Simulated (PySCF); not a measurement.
A series of derivatives of cyclopropene

Parent skeleton `[CH:1]1=[CH:2][CH2:3]1`; one hydrogen on atom 3 is replaced by X. Hydrogens on one atom are averaged.

- shieldings: GIAO PBE0/pcSseg-1
- PBE0-D3(BJ)/def2-SVP structure
- program: PySCF 2.14.0 with density-fitted response routines
- single conformer, non-relativistic Hamiltonian, rapidly exchanging positions averaged, gas phase

References, each an isolated molecule treated in the same way: ¹³C (σ = 184.41 ppm) and ¹H (σ = 31.27 ppm) against TMS.

Parent (X = H): C1/C2 118.5, C3 5.8, H(C1)/H(C2) 7.29, H(C3) 1.16 ppm. Effects are Δδ = δ(X) − δ(H), positive for deshielding.

**Question.** Order these by the shift of C3, most shielded first.
A. X = F
B. X = COOH
C. X = B(OH)2

**Answer.** C (-2.1 ppm), B (+11.5 ppm), A (+57.2 ppm).

**Question.** Order these by the shift of H(C1)/H(C2), most shielded first.
A. X = F
B. X = COOH
C. X = B(OH)2

**Answer.** B (-0.40 ppm), C (-0.11 ppm), A (+0.58 ppm).

**Question.** Order these by the shift of C1/C2, most shielded first.
A. X = B(OH)2
B. X = COOH
C. X = F

**Answer.** B (-6.9 ppm), A (-0.7 ppm), C (+13.1 ppm).

Time and hardware: 4 timed runs behind this (PBE0/pcSseg-1 NMR shielding; inputs of 7 to 11 atoms) needed 2.5 to 12 s of wall time each, on one thread of Arm Neoverse V1 (where recorded). Some hosts were shared with other jobs, which can slow a run.
